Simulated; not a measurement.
Born–Oppenheimer molecular dynamics of CH6BCl (9 atoms, charge 0, multiplicity 1). It starts at the highest image of a converged band, a first-order saddle point between two minima.

These are results of an electronic-structure code, RKS B3LYP/6-31G*, not measurements.

```yaml
ensemble: NVE (velocity Verlet)
time_step: 0.5 fs
steps_asked: 200
starting_velocities_drawn_for: 300 K
seed: 7078
```

Frames 2.5 fs apart, positions in Å, forces in eV/Å.

Velocities at 10 fs (Å/ps):

```
B -1.00 -3.17 -1.86
C 0.99 0.68 5.89
H 12.51 0.61 7.37
H -11.80 21.27 -10.38
H -15.66 -14.18 -11.88
H 11.99 7.55 0.88
H 17.30 -3.23 6.07
Cl -0.54 -0.66 -0.79
H 3.72 36.95 -14.77
```

```xyz
9
Properties=species:S:1:pos:R:3:forces:R:3 time_fs=10 energy_less_start_eV=0.050 T=247
B 0.012 -0.257 0.273 -2.62 -0.73 -1.11
C -0.006 0.057 1.939 0.22 0.39 1.90
H -0.900 -0.102 2.569 0.25 0.09 -0.07
H 0.918 -0.160 2.516 -0.50 0.11 -0.25
H -0.015 1.140 1.702 0.03 -0.49 -0.13
H 1.065 -0.079 -0.111 1.28 0.10 -0.57
H -1.038 0.188 -0.216 1.09 -0.47 0.37
Cl -0.336 -2.459 0.315 0.23 0.81 -0.21
H -0.170 -1.056 1.379 0.01 0.19 0.07
9
Properties=species:S:1:pos:R:3:forces:R:3 time_fs=12.5 energy_less_start_eV=-0.036 T=340
B 0.004 -0.268 0.265 0.51 -1.11 -1.73
C -0.004 0.059 1.958 -0.78 0.52 0.78
H -0.867 -0.100 2.589 -0.39 -0.10 0.33
H 0.890 -0.108 2.491 1.19 -0.31 0.68
H -0.053 1.098 1.667 0.02 0.41 -0.30
H 1.120 -0.060 -0.121 -0.34 -0.16 0.07
H -0.973 0.170 -0.195 -0.38 0.16 -0.29
Cl -0.337 -2.460 0.313 0.24 0.94 -0.40
H -0.161 -0.963 1.352 -0.08 -0.35 0.86
9
Properties=species:S:1:pos:R:3:forces:R:3 time_fs=15 energy_less_start_eV=-0.035 T=341
B -0.001 -0.284 0.247 2.53 -1.79 -1.59
C -0.005 0.065 1.981 -0.19 0.98 1.08
H -0.855 -0.102 2.627 -0.39 -0.05 0.36
H 0.920 -0.071 2.500 0.63 -0.16 0.32
H -0.090 1.076 1.615 0.04 0.44 -0.10
H 1.159 -0.049 -0.128 -1.19 -0.32 0.38
H -0.930 0.163 -0.191 -1.57 0.71 -0.81
Cl -0.338 -2.459 0.310 0.26 1.11 -0.51
H -0.157 -0.890 1.373 -0.12 -0.92 0.89
9
Properties=species:S:1:pos:R:3:forces:R:3 time_fs=17.5 energy_less_start_eV=-0.264 T=592
B 0.006 -0.310 0.220 0.17 -1.67 -1.35
C -0.007 0.075 2.010 0.70 1.46 1.80
H -0.862 -0.106 2.684 0.27 0.27 -0.05
H 0.983 -0.043 2.527 -0.99 0.17 -0.45
H -0.124 1.076 1.560 0.12 -0.32 0.45
H 1.134 -0.056 -0.115 -0.45 -0.23 0.15
H -0.965 0.189 -0.228 -0.08 -0.06 -0.08
Cl -0.338 -2.457 0.306 0.30 1.26 -0.59
H -0.159 -0.870 1.442 -0.06 -0.88 0.11
9
Properties=species:S:1:pos:R:3:forces:R:3 time_fs=20 energy_less_start_eV=-0.354 T=693
B 0.014 -0.346 0.186 -2.75 -1.63 -0.63
C -0.006 0.092 2.047 0.26 0.50 1.07
H -0.856 -0.094 2.740 0.48 0.49 -0.12
H 0.996 -0.006 2.531 -0.88 0.27 -0.27
H -0.151 1.061 1.529 0.13 -0.41 0.62
H 1.087 -0.076 -0.094 1.14 0.09 -0.29
H -1.008 0.213 -0.272 1.15 -0.76 0.48
Cl -0.338 -2.452 0.301 0.34 1.32 -0.67
H -0.164 -0.897 1.522 0.14 0.13 -0.18
9
Properties=species:S:1:pos:R:3:forces:R:3 time_fs=22.5 energy_less_start_eV=-0.545 T=904
B 0.008 -0.390 0.149 -2.13 -1.72 -0.23
C -0.004 0.112 2.089 -0.93 -0.87 -0.15
H -0.824 -0.053 2.791 0.00 0.45 0.32
H 0.966 0.045 2.523 0.79 0.18 0.55
H -0.172 1.025 1.532 0.00 0.31 0.17
H 1.099 -0.093 -0.087 0.79 -0.02 -0.18
H -0.989 0.196 -0.290 0.88 -0.68 0.39
Cl -0.337 -2.445 0.295 0.34 1.33 -0.78
H -0.161 -0.918 1.592 0.27 1.02 -0.09
9
Properties=species:S:1:pos:R:3:forces:R:3 time_fs=25 energy_less_start_eV=-0.792 T=1176
B -0.009 -0.445 0.110 1.11 -2.20 0.08
C -0.006 0.128 2.132 -0.57 -0.77 -0.02
H -0.792 0.013 2.860 -0.34 0.30 0.61
H 0.974 0.109 2.543 0.88 0.18 0.54
H -0.192 1.006 1.546 -0.06 0.62 -0.17
H 1.151 -0.113 -0.090 -0.81 -0.44 0.14
H -0.924 0.142 -0.287 -0.70 0.23 -0.23
Cl -0.336 -2.436 0.288 0.30 1.38 -0.83
H -0.143 -0.883 1.656 0.18 0.70 -0.11
9
Properties=species:S:1:pos:R:3:forces:R:3 time_fs=27.5 energy_less_start_eV=-1.004 T=1411
B -0.021 -0.511 0.072 2.26 -2.35 0.05
C -0.010 0.141 2.174 0.70 1.57 1.51
H -0.776 0.098 2.961 0.15 0.13 0.00
H 1.025 0.182 2.591 -0.80 0.08 -0.23
H -0.214 1.018 1.553 0.10 -0.05 0.18
H 1.161 -0.157 -0.086 -1.18 -0.54 0.17
H -0.897 0.100 -0.296 -1.39 0.71 -0.48
Cl -0.334 -2.424 0.280 0.25 1.32 -0.78
H -0.115 -0.813 1.712 -0.08 -0.87 -0.42
9
Properties=species:S:1:pos:R:3:forces:R:3 time_fs=30 energy_less_start_eV=-1.296 T=1733
B -0.021 -0.590 0.033 -0.28 -0.94 -0.57
C -0.012 0.161 2.224 0.62 2.30 1.74
H -0.752 0.189 3.062 0.46 -0.19 -0.60
H 1.036 0.260 2.629 -1.01 -0.10 -0.38
H -0.230 1.029 1.570 0.17 -0.42 0.39
H 1.108 -0.231 -0.073 -0.06 -0.18 0.00
H -0.940 0.091 -0.329 0.14 -0.35 0.12
Cl -0.331 -2.410 0.270 0.13 0.68 -0.70
H -0.091 -0.786 1.746 -0.17 -0.81 0.00
9
Properties=species:S:1:pos:R:3:forces:R:3 time_fs=32.5 energy_less_start_eV=-1.386 T=1833
B -0.024 -0.674 -0.008 -2.33 0.53 -0.83
C -0.010 0.192 2.282 -0.27 0.49 0.34
H -0.705 0.270 3.132 -0.03 -0.38 -0.25
H 0.995 0.333 2.647 0.51 -0.08 0.12
H -0.238 1.019 1.607 -0.03 -0.02 -0.03
H 1.054 -0.315 -0.060 1.37 0.37 -0.14
H -0.980 0.064 -0.357 1.03 -0.98 0.37
Cl -0.329 -2.396 0.259 -0.13 -0.69 -0.56
H -0.077 -0.799 1.784 -0.12 0.76 0.98
9
Properties=species:S:1:pos:R:3:forces:R:3 time_fs=35 energy_less_start_eV=-1.445 T=1897
B -0.037 -0.755 -0.054 -0.62 2.43 -0.88
C -0.010 0.225 2.341 -0.20 -0.15 -0.28
H -0.660 0.329 3.188 -0.66 -0.27 0.50
H 0.982 0.402 2.671 1.26 0.00 0.34
H -0.247 1.008 1.642 -0.25 0.36 -0.43
H 1.069 -0.380 -0.055 0.52 0.21 -0.16
H -0.964 -0.016 -0.366 0.59 -0.56 0.12
Cl -0.327 -2.382 0.247 -0.54 -2.72 -0.11
H -0.071 -0.776 1.875 -0.11 0.71 0.90
9
Properties=species:S:1:pos:R:3:forces:R:3 time_fs=37.5 energy_less_start_eV=-1.323 T=1763
B -0.053 -0.823 -0.105 2.73 3.90 -0.64
C -0.010 0.259 2.401 0.95 1.80 0.83
H -0.649 0.373 3.269 -0.31 -0.05 0.20
H 1.031 0.469 2.712 -0.33 -0.21 -0.10
H -0.270 1.013 1.655 -0.17 -0.05 -0.03
H 1.114 -0.433 -0.059 -0.83 -0.12 -0.28
H -0.919 -0.125 -0.369 -0.95 0.82 -0.48
Cl -0.325 -2.373 0.234 -0.97 -5.05 0.61
H -0.071 -0.720 2.015 -0.13 -1.04 -0.11
```

Of the whole run (100 fs, mean temperature of the second half 2027 K): The conserved energy stayed within 0.3 meV per atom of its start (net change 0.14 meV per atom), so the integration is sound. The kinetic energy rose, since the run started high on the potential surface and went downhill. It ends in pieces (BClH2 + CH4), so much of that is their flight and rotation, not heat. A run of 0.1 ps of so small a system gives no equilibrium averages. The orbitals stay closed-shell, which can raise the energy where a bond breaks towards radicals; this wasn't checked here.

The run took 8.8 min on 1 thread of Intel(R) Xeon(R) Platinum 8375C CPU @ 2.90GHz (Ice Lake), on a shared host, peak memory 0.13 GiB.
